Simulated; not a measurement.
Input file for the program: R-CCSD(T)/aug-cc-pVDZ on C2H2 (SMILES C#C) with ghost functions.

Input:
```yaml
crystal:
  periodic: [false, false, false]
  atoms:
    - {symbol: C, position_ang: [0.73750248, -0.13074485, -0.66725467]}
    - {symbol: C, position_ang: [-0.43466452, 0.09780457, -0.75002764]}
    - {symbol: H, position_ang: [1.77855594, -0.33368749, -0.59542961]}
    - {symbol: H, position_ang: [-1.47549234, 0.30065028, -0.82532973]}
basis:
  gaussian:
    orbitals: aug-cc-pVDZ
    ghost_atoms:
      - {symbol: C, position_ang: [-0.10942028, 0.01108403, 3.01310794]}
      - {symbol: C, position_ang: [-0.19440032, 0.01963016, 4.20756549]}
      - {symbol: H, position_ang: [-0.03404900, 0.00335707, 1.95059316]}
      - {symbol: H, position_ang: [-0.26973818, 0.02690537, 5.26743600]}
magnetization: {spin_polarized: false}
correlation: {method: ccsd_t, electrons: outside_noble_gas}
scf: {lower_state_search: off}
```

The head of its log:

```
WARN dft: RAYON_NUM_THREADS=1 ignored (pool sized by the plan → 1); use --threads N
Functional definition: HF
these checks for a lower state are left out or cut short: stability, starts, cluster_reference, orbital_swaps, neighbouring_geometries, increment
integrals: 0.22 GiB planned
1068 factors; integrals over basis functions are off by at most 1.1e-3 eV
mean field: 0.22 GiB planned
mean field evaluation 1: about -2089.0918 eV, gradient 2.3e1 eV
mean field evaluation 2: about -2089.0920 eV, gradient 2.3e1 eV
mean field evaluation 4: about -2090.6098 eV, gradient 1.6e0 eV
mean field evaluation 8: about -2090.6197 eV, gradient 3.6e-5 eV
mean field -2090.61972862 eV, -76.8288579538 hartree, gradient 1.6e-6 eV, S^2 0.000000; 0 other end points of the search recorded, 0 dependent functions left out
2 core orbitals not correlated
reference -2090.61972862 eV, -76.8288579538 hartree; 5, 5 occupied and 121, 121 virtual orbitals, 1068 factors
```

### Question
What total energy does the run end on?

### Answer
-77.1201 hartree (reference determinant -76.8289, T1 diagnostic 0.012).
